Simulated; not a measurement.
With the unnamed program at the r²SCAN level (PAW), SiMo3 in the A15 (Cr3Si type) structure (Pm-3n) relaxes to a = 4.883 Å. Its formation energy from the elements is -0.33 eV/atom, with no fitted shifts.

Electronic character: metallic (no gap). Gap from r²SCAN with spin–orbit coupling: none (metallic).

An equation-of-state fit gives a bulk modulus of 264 GPa. Bader charges are Si -0.62, Mo +0.21 e.

Measured, for comparison: ΔH_f (eV/atom) -0.32 [room temperature; 298 K; as given in CRC Handbook of Chemistry and Physics, Standard Thermodynamic Properties of Chemical Substances] against -0.33. The calculation is for a static lattice.

The cell was relaxed with r²SCAN under the symmetry of its start. No spin polarisation was allowed. The references are the lowest solids computed at this level, not always the standard phases. Scalar-relativistic: spin–orbit coupling is off unless named, which matters more the heavier the elements.

Potentials: the later of the program's two PAW sets.
